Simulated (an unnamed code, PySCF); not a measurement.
System: dichloro(fluoro)borane, sum formula BCl2F, charge 0, multiplicity 1. 
Geometry from a B3LYP-D3(BJ)/def2-TZVP (unnamed code) optimisation:
SMILES: ClB(Cl)F
```xyz
4

B     -0.0055     0.3570     0.0037
F     -0.0258     1.6710     0.0174
Cl    -1.5169    -0.5180    -0.0381
Cl     1.5322    -0.4717     0.0278
```


Wanted: enthalpy of formation at 298 K (from the atomisation energy, B3LYP-D3(BJ)/def2-TZVP harmonic zero-point and thermal terms from the unnamed code, and the atoms' enthalpies of formation in the G2/97 table, which holds older values for B and Si; no spin-orbit terms, and no core term in the frozen-core levels), in kJ/mol. Valence correlation only, unless marked. Open shells are spin-unrestricted. No spin-orbit coupling. No relativistic terms. The coupled-cluster limit lacks core correlation, which all-electron functionals hold. CBS(X,Y): correlation extrapolated as X^-3; Hartree-Fock from the larger set.

```json
[
 {"level": "HF/cc-pV(Q+d)Z", "program": "unnamed code", "enthalpy of formation at 298 K (kJ/mol)": "-276.5"},
 {"level": "PBE/def2-TZVPD", "program": "unnamed code", "enthalpy of formation at 298 K (kJ/mol)": "-695.8"},
 {"level": "revPBE-D4/def2-TZVPD", "program": "unnamed code + dftd4", "enthalpy of formation at 298 K (kJ/mol)": "-649.7"},
 {"level": "TPSS-D4/def2-TZVPD", "program": "PySCF + dftd4", "enthalpy of formation at 298 K (kJ/mol)": "-645.2"},
 {"level": "PBE0/6-31G*", "program": "unnamed code", "enthalpy of formation at 298 K (kJ/mol)": "-661.5"},
 {"level": "PBE0-D4/def2-TZVPD", "program": "unnamed code + dftd4", "enthalpy of formation at 298 K (kJ/mol)": "-663.5"},
 {"level": "PBE0/def2-TZVPD", "program": "unnamed code", "enthalpy of formation at 298 K (kJ/mol)": "-655.8"},
 {"level": "PBE0/def2-QZVPP", "program": "unnamed code", "enthalpy of formation at 298 K (kJ/mol)": "-657.0"},
 {"level": "PW6B95/def2-TZVPD", "program": "PySCF", "enthalpy of formation at 298 K (kJ/mol)": "-652.5"},
 {"level": "MN15-D3(BJ)/def2-TZVPD", "program": "PySCF + dftd3", "enthalpy of formation at 298 K (kJ/mol)": "-691.4"},
 {"level": "HSE06-D4/def2-TZVPD", "program": "unnamed code + dftd4", "enthalpy of formation at 298 K (kJ/mol)": "-665.3"},
 {"level": "wB97M-V/def2-TZVPD", "program": "unnamed code", "enthalpy of formation at 298 K (kJ/mol)": "-659.5"},
 {"level": "wB97X/def2-TZVPD", "program": "unnamed code", "enthalpy of formation at 298 K (kJ/mol)": "-645.0"},
 {"level": "MP2/aug-cc-pV(T+d)Z", "program": "unnamed code", "enthalpy of formation at 298 K (kJ/mol)": "-697.9"},
 {"level": "SCS-MP2/6-31G", "program": "unnamed code", "enthalpy of formation at 298 K (kJ/mol)": "-309.1"},
 {"level": "CCSD/6-31G*", "program": "unnamed code", "enthalpy of formation at 298 K (kJ/mol)": "-537.8"},
 {"level": "CCSD(T)/STO-3G", "program": "unnamed code", "enthalpy of formation at 298 K (kJ/mol)": "-532.5"},
 {"level": "CCSD(T)/aug-cc-pV(D+d)Z", "program": "unnamed code", "enthalpy of formation at 298 K (kJ/mol)": "-524.5"},
 {"level": "CCSD(T)/aug-cc-pV(T+d)Z", "program": "unnamed code", "enthalpy of formation at 298 K (kJ/mol)": "-604.0"},
 {"level": "CCSD(T)/cc-pV(T+d)Z", "program": "unnamed code", "enthalpy of formation at 298 K (kJ/mol)": "-598.3"},
 {"level": "CCSD(T)/CBS(cc-pV(T+d)Z,cc-pV(Q+d)Z)", "program": "unnamed code", "enthalpy of formation at 298 K (kJ/mol)": "-644.4"}
]
```
